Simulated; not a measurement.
`Cc1ccno1` → `[CH2]` (triplet) + `c1cnoc1` at 298.15 K and 1 bar (formal loss of a carbene).

Calculated with an electronic-structure code (gas phase, PBE0-D4/def2-TZVP geometries, no zero-point term in ΔE). CCSD(T)/CBS is the MP2 limit (def2-TZVPP, def2-QZVPP) plus CCSD(T) − MP2 in def2-TZVPP, frozen cores. This one scheme is used for every species. Triplets are unrestricted, without spin–orbit coupling.

```json
{"species": "`Cc1ccno1`", "CCSD(T)/CBS energy (Eh)": "-285.03494", "H − E (kJ/mol)": "242.4", "S (J/(mol·K))": "306.1"}
{"species": "`[CH2]` (triplet)", "CCSD(T)/CBS energy (Eh)": "-39.09499", "H − E (kJ/mol)": "55.4", "S (J/(mol·K))": "195.3"}
{"species": "`c1cnoc1`", "CCSD(T)/CBS energy (Eh)": "-245.76509", "H − E (kJ/mol)": "165.4", "S (J/(mol·K))": "270.0"}
```

H − E and S are ideal-gas, rigid-rotor, harmonic terms from PBE0-D4/def2-TZVP, with the whole ground term of open shells counted as degenerate. 1 Eh = 2625.50 kJ/mol, R = 8.31446 J/(mol·K).

**Question.** By hand: ΔE, ΔH, ΔS and ΔG.

**Answer.** ΔE = (-39.09499) + (-245.76509) − (-285.03494) = 0.17486 Eh = 459.1 kJ/mol. Δ(H − E) = 55.4 + 165.4 − 242.4 = -21.6, so ΔH = 437.5 kJ/mol. ΔS = 195.3 + 270.0 − 306.1 = 159.2 J/(mol·K). ΔG = 437.5 − 298.15 × (159.2)/1000 = 390.0 kJ/mol.

**Question.** By hand: the equilibrium constant, and the temperature at which ΔG would vanish if ΔH and ΔS stayed fixed.

**Answer.** log₁₀ K = −ΔG/(RT ln 10) = -68.3. ΔG = 0 at ΔH/ΔS = 2748 K, far beyond where these terms or the molecules hold.

The number of gas molecules changes by +1, which sets the sign of ΔS. A doubt of 5 kJ/mol in ΔE shifts log₁₀ K by 0.9 here. A triplet takes part, so the spin changes. These are equilibria of isolated gas molecules and say nothing of rates. Largest T1 diagnostic: 0.016 (customary marks: 0.02 for closed shells, 0.045 for open ones).

Wall times of runs on species here (3 to 11 atoms): PBE0-D4/def2-TZVPP single point (3 runs), 0.5 to 3 s each on 2 to 4 threads; PBE0-D4/def2-TZVP relaxation (3 runs), 2.4 to 29 s each on 2 to 4 threads; MP2/def2-QZVPP single point (2 runs), 9.5 to 33 s each on 4 threads; PBE0-D4/def2-TZVP vibrational analysis (3 runs), 1.9 s to 2.1 min each on 2 to 4 threads. They ran on various AMD EPYC, Arm Neoverse and Intel Xeon processors. The hosts were shared, so the times are rough. The program was a development build.
